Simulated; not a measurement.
Results of PBE (plane waves, PAW) for fcc Ag.

Numerical settings: plane-wave cutoff 500 eV, 14×8×1 k mesh (along the axes of the cell as run), Fermi–Dirac smearing 0.1 eV, scalar-relativistic PAW data made under PBE.

**Question.** Estimate the surface energy of the (310) face and work function of the (310) face that the calculation returns.

**Answer.** 
- surface energy of the (310) face = 0.91 J/m²
- work function of the (310) face = 4.12 eV

The slab of 20 atoms is relaxed and unreconstructed.

It cost roughly 80 core-minutes of CPU time.
